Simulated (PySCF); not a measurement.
Molecule: SMILES [P-](C)C(C)C, [C4H10P]-.

Cartesian coordinates in Å; atom numbers follow the order of the lines, from 1:
```xyz
15

C     2.313   -0.168   -0.457
P     0.922   -1.317    0.012
C    -0.465   -0.046   -0.186
C    -0.529    0.956    0.964
C    -1.796   -0.774   -0.314
H     2.154    0.262   -1.449
H     3.223   -0.768   -0.474
H     2.445    0.641    0.267
H    -0.275    0.507   -1.119
H     0.414    1.490    1.055
H    -1.331    1.687    0.807
H    -0.712    0.428    1.899
H    -1.980   -1.360    0.585
H    -1.765   -1.460   -1.158
H    -2.622   -0.068   -0.453
```

Total charge -1.

Frames of a GFN2-xTB Langevin trajectory at 200 K; GIAO PBE0/pcSseg-1 shieldings in PySCF 2.14.0 with density-fitted response routines, gas phase, non-relativistic; equivalent atoms averaged within each frame.

References, each an isolated molecule treated in the same way: TMS for ¹³C (σ = 186.93 ppm), ¹H (σ = 31.72 ppm); H3PO4 for ³¹P (σ = 318.38 ppm). The references are static minima.

Q: How do the shifts (ppm) fluctuate along the trajectory?

A: 
```csv
time (fs),C3,C4/C5,C1,P2,H6/H7/H8,H9,H10/H11/H12/H13/H14/H15
optimised geometry,39.4,28.8,17.3,-24.8,1.61,1.91,1.16
250,39.6,27.4,23.0,-30.9,2.31,1.83,1.29
425,37.9,38.4,20.5,27.7,2.10,1.06,2.19
625,44.6,29.7,13.8,-5.0,1.49,1.83,1.21
800,32.4,30.5,18.4,126.8,1.90,2.20,1.61
1000,35.9,36.5,17.1,9.4,1.84,2.05,1.67
mean of frames,38.1,32.5,18.6,25.6,1.93,1.79,1.59
standard deviation,4.5,4.7,3.5,60.5,0.31,0.44,0.39
```

5 frames give an uncertainty of the mean of about the standard deviation over 2.2 at best, since frames this close in time may not be independent; classical motion lacks zero-point vibration, and the reference would need the same averaging.

Time and hardware: 5 timed runs behind this (PBE0/pcSseg-1 NMR shielding; inputs of 15 atoms) needed 5.7 to 38 s of wall time each (median 5.7 s), on one thread of AMD EPYC 9R45 (where recorded). Some hosts were shared with other jobs, which can slow a run.
